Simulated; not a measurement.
Species: formamide, CH$_{3}$NO, net charge 0, singlet state. SMILES: NC=O

Atoms: N1, C2, O3, H4, H5, H6. Bonds: N1-C2, N1-H4, N1-H5, C2-O3, C2-H6.

Optimised bond lengths (Å) and angles (degrees) at several levels: HF/def2-TZVP with the program; PBE/def2-TZVP with the program; PBE0/def2-TZVP with the program.

```
coordinate  HF/def2-TZVP  PBE/def2-TZVP  PBE0/def2-TZVP
----------  ------------  -------------  --------------
N1-C2              1.346          1.362               …
N1-H4              0.992          1.015               …
N1-H5              0.989          1.013               …
C2-O3              1.187          1.220               …
C2-H6              1.092          1.117               …
C2-N1-H4           119.4          119.4               …
C2-N1-H5           121.2          121.3           121.3
```

**Question.** Some entries are withheld; supply them.

**Answer.** 
- N1-C2, PBE0/def2-TZVP: 1.351
- N1-H4, PBE0/def2-TZVP: 1.006
- N1-H5, PBE0/def2-TZVP: 1.003
- C2-O3, PBE0/def2-TZVP: 1.206
- C2-H6, PBE0/def2-TZVP: 1.107
- C2-N1-H4, PBE0/def2-TZVP: 119.3
